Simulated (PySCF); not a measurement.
Identify the unknown among the candidates.

| technique | computed result |
| --- | --- |
| Triplet | lowest triplet excitation (Tamm–Dancoff): 4.11 eV [TDA CAM-B3LYP/def2-SVPD] |
| Polarisability | 79.1 au [CAM-B3LYP/def2-SVPD] |
| UV, first state | lowest singlet excitation: 5.34 eV (232 nm, f = 0.021) [TDDFT CAM-B3LYP/def2-SVPD] |
| UV, strongest line | among the 8 lowest singlet transitions: S4 at 7.09 eV (175 nm, f = 0.689) [TDDFT CAM-B3LYP/def2-SVPD] |
| Dipole | 2.10 D [CAM-B3LYP/def2-SVPD] |
| Rotational structure | rotational constants A, B, C: 5.566, 1.445, 1.156 GHz [GFN2-xTB] |

Electronic properties: PySCF, gas phase, density fitting. Levels stand in brackets. Geometry: GFN2-xTB; no solvent, vibrations or thermal averaging.

Problem. Which candidate is it?
A. `Cc1ccc(F)cc1`
B. `FCc1ccccc1`
C. `C#C[C@@H]1C[C@]12C[C@@H]2F`

Solution. A. It is `Cc1ccc(F)cc1`. Numbering: `[CH3:1][c:2]1[cH:3][cH:4][c:5]([F:6])[cH:7][cH:8]1`. Its formula, C7H7F, gives 4 degrees of unsaturation: 1 ring and 3 π bonds in the structure found (Kekulé form). The optimised geometry has point group Cs and is an asymmetric top.

The others, at the same levels:
- `C#C[C@@H]1C[C@]12C[C@@H]2F` fails: its computed lowest singlet excitation is 6.40 eV (194 nm, f = 0.000) (against 5.34 eV), lowest triplet excitation (Tamm–Dancoff) is 5.35 eV (against 4.11 eV) and strongest line among the 8 lowest singlet transitions is S5 at 7.68 eV (161 nm, f = 0.046) (against S4 at 7.09 eV).
- `FCc1ccccc1` fails: its computed lowest singlet excitation is 5.50 eV (225 nm, f = 0.002) (against 5.34 eV), rotational constant A is 5.018 GHz (against 5.566 GHz) and dipole moment is 1.69 D (against 2.10 D).

Each candidate is one conformer, not necessarily the lowest. Dipoles, sizes and rotational constants follow the conformer. The torsions of the flexible species, by atom-mapped SMILES:
- `[F:1][CH2:2][c:3]1[cH:4][cH:5][cH:6][cH:7][cH:8]1`: F1–C2–C3–C4 180°

Timing: 3 timed runs behind this (TDDFT CAM-B3LYP/def2-SVPD; inputs of 15 atoms) needed 32 to 69 s of wall time each, on one thread (processor not recorded).
